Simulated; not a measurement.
`O/C=N/CF` → `OC/N=C\F`  (isomerisation)

Computed with an electronic-structure code on PBE0-D4/def2-TZVP structures; ΔE is electronic, products minus reactants. CCSD(T)/CBS adds triple-zeta CCSD(T) − MP2 to the extrapolated MP2 energy (def2 sets, frozen cores). Double bonds are as drawn, so ΔE can hold a change between cis and trans. DFT in def2-TZVPP. B3LYP here is the variant with VWN-RPA as its local correlation; programs differ in this. One conformer a species, not always the lowest.

`O/C=N/CF`:

```xyz
9

O     0.380   -1.208    1.871
C     0.431   -0.629    0.668
N    -0.457    0.167    0.273
C    -0.379    0.764   -1.002
F     0.738    0.393   -1.740
H    -0.423   -0.891    2.307
H     1.313   -0.935    0.109
H    -1.259    0.486   -1.591
H    -0.343    1.853   -0.895
```

`OC/N=C\F`:

Z-matrix (Å, degrees):
```
C
N 1 1.443
O 1 1.394 2 110.6
H 1 1.093 2 112.3 3 -118.8
H 1 1.100 2 107.5 3 122.2
C 2 1.238 1 121.5 3 157.5
H 3 0.962 1 107.5 2 46.2
F 6 1.345 2 124.4 1 -0.2
H 6 1.086 2 124.4 1 179.8
```

```
             level  ΔE (kJ/mol)
         r2SCAN-D4         40.1
           ωB97M-V         37.6
             B3LYP         39.1
             BHLYP         40.7
         CAM-B3LYP         39.8
RPA@PBE/def2-TZVPP         33.1
  CCSD(T)/def2-SVP         39.4
SCS-MP2/def2-TZVPP         35.4
```

(1) What does CCSD(T)/CBS give? (An estimate is asked.)

Largest T1 diagnostic among the species: 0.013.

## Answers

(1) The program gave: +35.6 kJ/mol. The listed levels differ from it by 4.5, 2.0, 3.5, 5.1, 4.2, -2.5, 3.8, -0.2 kJ/mol.

At CCSD(T), def2-SVP lies +3.8 kJ/mol from the extrapolated value and def2-TZVPP −0.7 kJ/mol. In def2-TZVPP, CCSD(T) changes the Hartree–Fock value by −6.2 kJ/mol (the triples alone add −0.3 kJ/mol) and MP2 changes it by −4.6 kJ/mol.

CCSD(T)/CBS has its own doubt, a few kJ/mol and more with outer-core shells, so smaller differences from it don't rank the levels.

Wall-clock times of runs on species here (9 atoms): PBE0-D4/def2-TZVPP single point (2 runs), 3.2 to 3.4 s each; CCSD(T)/def2-SVP single point (2 runs), 5.5 to 6.5 s each; B97M-V/def2-TZVPP single point (2 runs), 11 s each; wB97M-V/def2-TZVPP single point (2 runs), 12 to 13 s each; PBE0-D4/def2-TZVP vibrational analysis (2 runs), 2.2 to 2.4 min each; CCSD(T)/def2-TZVPP single point (2 runs), 2.3 to 2.7 min each. They ran on 2 threads of Arm Neoverse V1. The hosts were shared, and the program was a development build.
